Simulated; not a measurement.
# Energy profile

The step: CH₄N₂O ([NH][C]([NH2])[OH]) + H₂O → CH₄N₂O ([NH][C]([NH2])[OH]) + H₂O; bonds formed: H1–O7, N5–H6; bonds broken: H1–N2, H6–O7 (atoms numbered as in the saddle structure below).

```csv
atom,x (Å),y (Å),z (Å)
H1,-0.2960,-1.3408,0.3390
N2,-0.5108,-0.8152,-0.7184
C3,-0.1586,0.4376,-0.6186
O4,-0.3856,1.2449,-1.6648
N5,0.4101,0.8529,0.4956
H6,0.3909,-0.0618,1.2591
O7,0.0821,-1.3028,1.5900
H8,-0.9017,-1.1236,-1.5914
H9,0.0066,2.1083,-1.5027
H10,0.5003,1.8390,0.6665
H11,0.8625,-1.8384,1.7457
```

Electronic energies by CCSD(T) at an estimated basis limit (MP2 extrapolated from triple and quadruple zeta, plus CCSD(T) − MP2 in triple zeta), on PBE0-D4/def2-TZVP structures; CH6N2O2, closed shell; no counterpoise correction. Program: an electronic-structure code. Basis: def2-TZVPP and def2-QZVPP. Cores are frozen in the correlated methods. Extrapolation: Hartree–Fock as exp(−7.88 √X), correlation as X^−2.97.

(1) Give the profile in eV, counted from the separated reactants. (Judge from chemistry; the value comes from the calculation.)

The T1 diagnostic stays at or below 0.014.

## Answers

(1) By the calculation:
| point | eV |
| --- | --- |
| separated: CH4N2O (linked as [NH][C]([NH2])[OH]; H1, N2, C3, O4, N5, H8, H9, H10; singlet) + H2O (H6, O7, H11; singlet) | 0.000 |
| start structure | -0.455 |
| saddle | 0.435 |
| end structure | -0.408 |
| separated: H2O (H1, O7, H11; singlet) + CH4N2O (linked as [NH][C]([NH2])[OH]; N2, C3, O4, N5, H6, H8, H9, H10; singlet) | 0.053 |

For scale, one of the runs: CCSD(T)/def2-TZVPP, 239 basis functions, launched by `dft run in.yaml --threads 4 --pin off --events-out ev --progress --plain --max-ram 9574MiB`. Hardware: 4 CPU threads of a Oxide Virtual Turin-like, shared host. Wall time 2.4 min; peak host memory 5 GiB.
